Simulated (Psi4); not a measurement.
**SVWN5/def2-TZVP run of CH3NO (formamide)**

Aim: the energy change on altering one bond length of CH3NO (formamide) at SVWN5/def2-TZVP, from 2 runs. 

Program for the calculation: Psi4 1.11.

## Step 1: Starting point

CH3NO has 6 atoms, charge 0, and is taken as a singlet. As SMILES, `NC=O`. Geometry: relaxed at PBE0-D4/def2-TZVP. This is one conformer, not always the lowest.

Bond lengths: N1–C2 1.351 Å, C2–O3 1.206 Å, N1–H4 1.006 Å, N1–H5 1.003 Å, C2–H6 1.107 Å. Angles: N1–C2–O3 125.0°, N1–C2–H6 112.3°, O3–C2–H6 122.7°, C2–N1–H4 119.3°, C2–N1–H5 121.3°, H4–N1–H5 119.4°.

## Step 2: A single-point energy at SVWN5/def2-TZVP

input.dat reads:

```
memory 1600 MB

molecule molecule1 {
  0 1
  N
  C 1 1.350909
  O 2 1.205971 1 124.96241
  H 1 1.006169 2 119.30457 3 0.02425
  H 1 1.003286 4 119.41821 2 -179.94362
  H 2 1.107154 3 122.7117 1 -179.99562
  symmetry c1
}

set {
  basis                def2-TZVP
  reference            rks
  puream               true
  e_convergence        1e-09
  d_convergence        1e-08
  scf_type             pk
  dft_radial_points    99
  dft_spherical_points 590
}

e, wfn = energy('scf', dft_functional={"name": "SVWN5", "x_functionals": {"LDA_X": {}}, "c_functionals": {"LDA_C_VWN": {}}}, return_wfn=True)
oeprop(wfn, 'MULLIKEN_CHARGES', 'LOWDIN_CHARGES', 'MAYER_INDICES')
print_variables()
```

The run is started by

```console
$ psi4 -i input.dat -o output.dat -n 1
```

output.dat:

```text
Psi4 1.11 release

   => Loading Basis Set <=

    Name: DEF2-TZVP
    Role: ORBITAL
    Keyword: BASIS

         ---------------------------------------------------------
                                   SCF
                              RKS Reference
                        1 Threads,   1525 MiB Core
         ---------------------------------------------------------

  ==> Geometry <==

    Molecular point group: c1
    Full point group: C1

    Geometry (in Angstrom), charge = 0, multiplicity = 1:

       Center              X                  Y                   Z               Mass
    ------------   -----------------  -----------------  -----------------  -----------------
         N            0.000017845132     0.328646077717    -1.102501350199    14.003074004430
         C            0.000017845132     0.328646077717     0.248407649801    12.000000000000
         O            0.000017845132    -0.659681133619     0.939475935989    15.994914619570
         H           -0.000353511833    -0.548763633978    -1.594972787422     1.007825032230
         H           -0.000479187409     1.186119904144    -1.623386354540     1.007825032230
         H            0.000089058618     1.352805775924     0.668986878023     1.007825032230

  Running in c1 symmetry.

  Rotational constants: A =      2.47293  B =      0.38254  C =      0.33129 [cm^-1]
  Rotational constants: A =  74136.50861  B =  11468.23828  C =   9931.86929 [MHz]
  Nuclear repulsion =   71.534475721121837

  Charge       = 0
  Multiplicity = 1
  Electrons    = 24
  Nalpha       = 12
  Nbeta        = 12

  ==> Algorithm <==

  SCF Algorithm Type is PK.
  DIIS enabled.
  MOM disabled.
  Fractional occupation disabled.
  Guess Type is SAD.
  Energy threshold   = 1.00e-09
  Density threshold  = 1.00e-08
  Integral threshold = 1.00e-12

  ==> Primary Basis <==

  Basis Set: DEF2-TZVP
    Blend: DEF2-TZVP
    Number of shells: 45
    Number of basis functions: 111
    Number of Cartesian functions: 126
    Spherical Harmonics?: true
    Max angular momentum: 3

  ==> DFT Potential <==

   => LibXC <=

    Version 7.1.2

   => Composite Functional: SVWN5 <=

    Slater exchange
    Vosko, Wilk & Nusair (VWN5)

    Deriv               =              1
    GGA                 =          FALSE
    Meta                =          FALSE

    Exchange Hybrid     =          FALSE
    MP2 Hybrid          =          FALSE

   => Exchange Functionals <=

    1.0000         XC_LDA_X

   => Correlation Functionals <=

    1.0000     XC_LDA_C_VWN

   => LibXC Density Thresholds  <==

    XC_LDA_C_VWN:  1.00E-15
    XC_LDA_X:  1.00E-15

   => Molecular Quadrature <=

    Radial Scheme          =       TREUTLER
    Pruning Scheme         =           NONE
    Nuclear Scheme         =       TREUTLER

    Blocking Scheme        =         OCTREE
    BS radius alpha        =              1
    Pruning alpha          =              1
    Radial Points          =             99
    Spherical Points       =            590
    Total Points           =         335171
    Total Blocks           =           2434
    Max Points             =            256
    Max Functions          =            110
    Weights Tolerance      =       1.00E-15

  ==> Integral Setup <==

  Using in-core PK algorithm.
   Calculation information:
      Number of atoms:                   6
      Number of AO shells:              45
      Number of primitives:             78
      Number of atomic orbitals:       126
      Number of basis functions:       111

      Integral cutoff                 1.00e-12
      Number of threads:                 1

  Performing in-core PK
  Using 38644872 doubles for integral storage.
  We computed 519615 shell quartets total.
  Whereas there are 536130 unique shell quartets.

  ==> DiskJK: Disk-Based J/K Matrices <==

    J tasked:                  Yes
    K tasked:                   No
    wK tasked:                  No
    Memory [MiB]:             1029
    Schwarz Cutoff:          1E-12

  Cached 33.4% of DFT collocation blocks in 0.079 [GiB].

  Minimum eigenvalue in the overlap matrix is 8.8975480290E-04.
  Reciprocal condition number of the overlap matrix is 1.2842213377E-04.
    Using symmetric orthogonalization.

  ==> Pre-Iterations <==

  SCF Guess: Superposition of Atomic Densities via on-the-fly atomic UHF (no occupation information).

   -------------------------
    Irrep   Nso     Nmo
   -------------------------
     A        111     111
   -------------------------
    Total     111     111
   -------------------------

  ==> Iterations <==

                        Total Energy        Delta E     RMS |[F,P]|

   @RKS iter SAD:  -168.25195458478433   -1.68252e+02   0.00000e+00
   @RKS iter   1:  -168.24687653573136    5.07805e-03   8.75028e-03 ADIIS/DIIS
   @RKS iter   2:  -167.32626764159886    9.20609e-01   1.53181e-02 ADIIS/DIIS
   @RKS iter   3:  -168.55405842006655   -1.22779e+00   3.81547e-03 ADIIS/DIIS
   @RKS iter   4:  -168.59878095497163   -4.47225e-02   2.45311e-03 ADIIS/DIIS
   @RKS iter   5:  -168.62660659819065   -2.78256e-02   3.54138e-04 ADIIS/DIIS
   @RKS iter   6:  -168.62712607136069   -5.19473e-04   1.55819e-04 ADIIS/DIIS
   @RKS iter   7:  -168.62726878291315   -1.42712e-04   2.89364e-05 DIIS
   @RKS iter   8:  -168.62727298720338   -4.20429e-06   2.58936e-06 DIIS
   @RKS iter   9:  -168.62727302022608   -3.30227e-08   8.22976e-07 DIIS
   @RKS iter  10:  -168.62727302391244   -3.68635e-09   8.49249e-08 DIIS
   @RKS iter  11:  -168.62727302395052   -3.80851e-11   1.02619e-08 DIIS
   @RKS iter  12:  -168.62727302395152   -9.94760e-13   1.61478e-09 DIIS
  Energy and wave function converged.

  ==> Post-Iterations <==

   Electrons on quadrature grid:
      Ntotal   =   24.0000000305 ; deviation = 3.045e-08

    Orbital Energies [Eh]
    ---------------------

    Doubly Occupied:

       1A    -18.581507     2A    -13.894525     3A     -9.877022
       4A     -0.954285     5A     -0.838154     6A     -0.575615
       7A     -0.517784     8A     -0.437824     9A     -0.378619
      10A     -0.371435    11A     -0.255013    12A     -0.223954

    Virtual:

      13A     -0.029609    14A      0.002355    15A      0.035154
      16A      0.084586    17A      0.113076    18A      0.164637
      19A      0.184451    20A      0.215668    21A      0.280311
      22A      0.317183    23A      0.326425    24A      0.341699
      25A      0.390103    26A      0.416490    27A      0.444636
      28A      0.472065    29A      0.482492    30A      0.485658
      31A      0.609501    32A      0.612599    33A      0.652856
      34A      0.731400    35A      0.735410    36A      0.845316
      37A      0.929797    38A      0.951564    39A      1.109556
      40A      1.196816    41A      1.231363    42A      1.300047
      43A      1.320514    44A      1.324642    45A      1.392530
      46A      1.443723    47A      1.508611    48A      1.527704
      49A      1.585694    50A      1.712157    51A      1.731929
      52A      1.763018    53A      1.788766    54A      1.851940
      55A      1.864631    56A      2.070324    57A      2.097090
      58A      2.142639    59A      2.148165    60A      2.174958
      61A      2.275104    62A      2.448718    63A      2.481614
      64A      2.546565    65A      2.566926    66A      2.628784
      67A      2.711199    68A      2.745613    69A      2.844152
      70A      2.861359    71A      2.926011    72A      2.987686
      73A      3.033046    74A      3.064355    75A      3.108215
      76A      3.150686    77A      3.368683    78A      3.441534
      79A      3.504869    80A      3.525991    81A      3.636337
      82A      3.768070    83A      3.999353    84A      4.161887
      85A      4.223269    86A      4.269309    87A      4.481007
      88A      4.538399    89A      4.661807    90A      4.868142
      91A      4.909201    92A      4.936298    93A      5.025059
      94A      5.053078    95A      5.106938    96A      5.124323
      97A      5.164315    98A      5.538210    99A      5.592422
     100A      5.792247   101A      5.987920   102A      6.227305
     103A      6.250605   104A      6.319064   105A      6.435288
     106A      6.668354   107A      6.819701   108A      6.933940
     109A     22.840890   110A     31.691157   111A     43.520159

    Final Occupation by Irrep:
              A
    DOCC [    12 ]
    NA   [    12 ]
    NB   [    12 ]

  @RKS Final Energy:  -168.62727302395152

   => Energetics <=

    Nuclear Repulsion Energy =             71.5344757211218365
    One-Electron Energy =                -372.4150385101669940
    Two-Electron Energy =                 152.8902879317826091
    DFT Exchange-Correlation Energy =     -20.6369981666889828
    Empirical Dispersion Energy =           0.0000000000000000
    VV10 Nonlocal Energy =                  0.0000000000000000
    Total Energy =                       -168.6272730239515170

Computation Completed

Properties will be evaluated at   0.000000,   0.000000,   0.000000 [a0]

Properties computed using the SCF density matrix

 Multipole Moments:

 ------------------------------------------------------------------------------------
     Multipole            Electronic (a.u.)      Nuclear  (a.u.)        Total (a.u.)
 ------------------------------------------------------------------------------------

 L = 1.  Multiply by 2.5417464519 to convert [e a0] to [Debye]
 Dipole X            :          0.0001727           -0.0006971           -0.0005244
 Dipole Y            :         -0.9881789            1.8615919            0.8734130
 Dipole Z            :          1.1078512           -2.3822423           -1.2743911
 Magnitude           :                                                    1.5449670

 ------------------------------------------------------------------------------------

	total time  =         16 seconds =       0.27 minutes

Properties will be evaluated at   0.000000,   0.000000,   0.000000 [a0]
OEProp: No title given, name of density matrix used for the following properties is 'SCF density'
  Mulliken Charges: (a.u.)
   Center  Symbol    Alpha    Beta     Spin     Total
       1     N     3.68044  3.68044  0.00000 -0.36088
       2     C     2.98248  2.98248  0.00000  0.03504
       3     O     4.12766  4.12766  0.00000 -0.25531
       4     H     0.37348  0.37348  0.00000  0.25304
       5     H     0.37328  0.37328  0.00000  0.25345
       6     H     0.46267  0.46267  0.00000  0.07466

   Total alpha = 12.00000, Total beta = 12.00000, Total charge =  0.00000

  Lowdin Charges: (a.u.)
   Center  Symbol    Alpha    Beta     Spin     Total
       1     N     3.50776  3.50776  0.00000 -0.01553
       2     C     3.25777  3.25777  0.00000 -0.51555
       3     O     3.95946  3.95946  0.00000  0.08108
       4     H     0.41415  0.41415  0.00000  0.17171
       5     H     0.41550  0.41550  0.00000  0.16901
       6     H     0.44536  0.44536  0.00000  0.10928

  Total alpha = 12.00000, Total beta = 12.00000, Total charge = -0.00000

  Mayer Bond Indices:

  Irrep: 1 Size: 6 x 6

                 1                   2                   3                   4                   5

    1     0.00000000000000     1.25037617542940     0.04316606509440     0.88291737774303     0.89841093338241
    2     1.25037617542940     0.00000000000000     2.07687023008464     0.02378505627875     0.01673811707680
    3     0.04316606509440     2.07687023008464     0.00000000000000     0.02792285007234     0.02882736397238
    4     0.88291737774303     0.02378505627875     0.02792285007234     0.00000000000000     0.00350281684093
    5     0.89841093338241     0.01673811707680     0.02882736397238     0.00350281684093     0.00000000000000
    6    -0.03966099673707     0.93872790087139     0.04465327282637     0.02540553673493    -0.00058652315189

                 6

    1    -0.03966099673707
    2     0.93872790087139
    3     0.04465327282637
    4     0.02540553673493
    5    -0.00058652315189
    6     0.00000000000000

  Atomic Valences:

 #  #
 Irrep: 1
      1:    3.035209554912175
      2:    4.306497479740982
      3:    2.221439782050131
      4:    0.963533637669980
      5:    0.946892708120617
      6:    0.968539190543730

  Variable Map:
  ----------------------------------------------------------------------------
  "CURRENT ENERGY"              =>    -168.627273023952
  "CURRENT REFERENCE ENERGY"    =>    -168.627273023952
  "DD SOLVATION ENERGY"         =>       0.000000000000
  "DFT FUNCTIONAL TOTAL ENERGY" =>    -168.627273023952
  "DFT TOTAL ENERGY"            =>    -168.627273023952
  "DFT VV10 ENERGY"             =>       0.000000000000
  "DFT XC ENERGY"               =>     -20.636998166689
  "GRID ELECTRONS ALPHA"        =>      12.000000015227
  "GRID ELECTRONS BETA"         =>      12.000000015227
  "GRID ELECTRONS TOTAL"        =>      24.000000030455
  "NUCLEAR REPULSION ENERGY"    =>      71.534475721122
  "ONE-ELECTRON ENERGY"         =>    -372.415038510167
  "PCM POLARIZATION ENERGY"     =>       0.000000000000
  "PE ENERGY"                   =>       0.000000000000
  "SCF ITERATION ENERGY"        =>    -168.627273023952
  "SCF ITERATIONS"              =>      12.000000000000
  "SCF TOTAL ENERGY"            =>    -168.627273023952
  "TWO-ELECTRON ENERGY"         =>     152.890287931783
  "XC GRID RADIAL POINTS"       =>      99.000000000000
  "XC GRID SPHERICAL POINTS"    =>     590.000000000000
  "XC GRID TOTAL POINTS"        =>  335171.000000000000

  Array Variable Map:
  ----------------------------------------------------------------------------
  "CURRENT DIPOLE"              =>      -0.000524434315 ... -1.274391073469 1 by 3
  "SCF DIPOLE"                  =>      -0.000524434315 ... -1.274391073469 1 by 3
  "SCF TOTAL ENERGIES"          =>    -168.251954584784 ... -168.627273023952 1 by 13

    Psi4 run time: 0:00:16.07
```

It took 18 s on 1 thread of Intel Xeon at 2.70GHz, shared host; peak memory 0.6 GiB.

(Continued in part 2 of 2.)
